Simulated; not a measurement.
For β-phase Ge (model structure), PBE (PAW) gives:

- equilibrium lattice constant a: 5.209 Å
- c axis length: 2.845 Å

Q: What does r²SCAN (PAW) give for the same quantities?

A: 
- lattice constant a: 5.146 Å (falls by 1.2 %)
- lattice parameter c: 2.819 Å (decreases by 0.9 %)

Changes are worked out from the printed values.

Unless a cell is named, each level is at its own relaxed cell (PBE 19.29, r²SCAN 18.67 Å³/atom).

The program's density-functional and Hartree–Fock values are scalar-relativistic unless marked +SOC, with PAW data made under PBE.

A model structure was made by putting elements into a prototype or built by hand; it is no filed structure, need not be a known phase, and can be a saddle point held by its symmetry.
